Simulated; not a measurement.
# CHCl2F (dichlorofluoromethane): CAM-B3LYP/def2-SVPD

What is the vertical singlet–triplet gap of CHCl2F (dichlorofluoromethane) at CAM-B3LYP/def2-SVPD? 

The calculation is run with an electronic-structure code.

78 further runs of the same task are left out: 78 set aside as unsound or not needed.

### Step 1. The system as given

The species is CHCl2F (5 atoms), meant as a singlet with charge 0. SMILES: `FC(Cl)Cl`. The shape is that of a PBE0-D4/def2-TZVP optimisation.

Bond lengths: F1–C2 1.340 Å, C2–Cl3 1.759 Å, C2–Cl4 1.759 Å, C2–H5 1.088 Å. Angles: F1–C2–Cl3 109.4°, F1–C2–Cl4 109.4°, Cl3–C2–Cl4 111.6°, F1–C2–H5 109.7°, Cl3–C2–H5 108.4°, Cl4–C2–H5 108.4°.

### Step 2. A single-point energy at CAM-B3LYP/def2-SVPD

in.yaml

```yaml
crystal:
  periodic: [false, false, false]
  atoms:
    - {symbol: F, position_ang: [-0.590600, 0.132500, 1.230400]}
    - {symbol: C, position_ang: [0.006400, 0.099400, 0.030700]}
    - {symbol: Cl, position_ang: [1.459900, -0.886800, 0.126900]}
    - {symbol: Cl, position_ang: [-1.120400, -0.525200, -1.167100]}
    - {symbol: H, position_ang: [0.294600, 1.106400, -0.262500]}
basis:
  gaussian:
    orbitals: def2-SVPD
hamiltonian:
  xc: {name: CAM-B3LYP}
accuracy: high
output: {orbitals: {seedname: orbitals}}
```

Command:

```sh
$ dft run in.yaml --threads 1 --pin off --max-ram 3480MiB --events-out events.jsonl --progress --plain --runs-dir runs
```

What it wrote:

```text
Warning: RAYON_NUM_THREADS=1 ignored (pool sized by the plan → 1); use --threads N
Functional definition: CAM-B3LYP
  name "CAM-B3LYP"
  parameter alpha = 0.19
  parameter beta = 0.46
  parameter omega = 0.33/bohr
  parameter ac = 0.81
  exchange = (1 - alpha - beta)*b88_x + beta*b88_x_sr(omega) + alpha*exact_x + beta*exact_x_lr(omega)
  correlation = (1 - ac)*vwn5_c + ac*lyp_c
2035 factors; integrals over basis functions are off by at most 3.6e-9 eV
504 factors; integrals over basis functions are off by at most 1.6e-9 eV
mean field evaluation 1: about -28803.2499 eV, gradient 2.6e1 eV
mean field evaluation 2: about -28802.7122 eV, gradient 3.3e1 eV
mean field evaluation 4: about -28804.4289 eV, gradient 7.0e-1 eV
mean field evaluation 8: about -28804.5464 eV, gradient 1.0e-1 eV
mean field evaluation 16: about -28804.5465 eV, gradient 8.8e-6 eV
mean field -28804.54647158 eV, -1058.5475584076 hartree, gradient 1.6e-8 eV, S^2 0.000000; 0 other end points of the search recorded, 0 dependent functions left out
reference -28804.54648772 eV, -1058.5475590009 hartree; 25, 25 occupied and 80, 80 virtual orbitals, 2035 factors
Total energy: -28804.54648772 eV, -1058.5475590009 hartree
```

It took 8.1 s on 1 thread of Arm Neoverse V2, shared host; peak memory 0.41 GiB.

### Step 3. The triplet, same level

Edit in.yaml of step 2 so:

```diff
@@ -11,2 +11,5 @@
     orbitals: def2-SVPD
+magnetization:
+  spin_polarized: true
+  initial_magnetization: 2
 hamiltonian:
```

Command:

```sh
$ dft run in.yaml --threads 1 --pin off --max-ram 3480MiB --events-out events.jsonl --progress --plain --runs-dir runs
```

What it wrote:

```text
Warning: RAYON_NUM_THREADS=1 ignored (pool sized by the plan → 1); use --threads N
[... 8 set-up lines as earlier in the session ...]
2035 factors; integrals over basis functions are off by at most 3.6e-9 eV
504 factors; integrals over basis functions are off by at most 1.6e-9 eV
mean field evaluation 1: about -28796.5997 eV, gradient 1.6e1 eV
mean field evaluation 2: about -28796.4732 eV, gradient 2.0e1 eV
mean field evaluation 4: about -28797.5695 eV, gradient 6.7e-1 eV
mean field evaluation 8: about -28797.7271 eV, gradient 1.1e-1 eV
mean field evaluation 16: about -28797.7277 eV, gradient 1.1e-2 eV
mean field evaluation 32: about -28797.7251 eV, gradient 8.8e-1 eV
mean field evaluation 64: about -28797.6560 eV, gradient 4.8e-1 eV
mean field -28797.74351146 eV, -1058.2975542345 hartree, gradient 6.3e-8 eV, S^2 2.007969; 6 other end points of the search recorded, 0 dependent functions left out
reference -28797.74352718 eV, -1058.2975548122 hartree; 26, 24 occupied and 79, 81 virtual orbitals, 2035 factors
Total energy: -28797.74352718 eV, -1058.2975548122 hartree
```

It took 56 s on 1 thread of Arm Neoverse V2, shared host; peak memory 0.61 GiB.

### Step 4. Summary of results

At CAM-B3LYP/def2-SVPD:

```
                                        quantity           value
                           singlet: total energy  -1058.54756 Eh
                            singlet: HOMO energy       -10.67 eV
                            singlet: LUMO energy         0.53 eV
                          singlet: HOMO–LUMO gap        11.20 eV
                           triplet: total energy  -1058.29755 Eh
     triplet: HOMO energy (highest over α and β)        -4.14 eV
                                   triplet: ⟨S²⟩           2.008
vertical energy of the triplet above the singlet        6.803 eV
```

What this shows: At this shape the triplet lies 6.80 eV (656 kJ/mol) above the singlet.
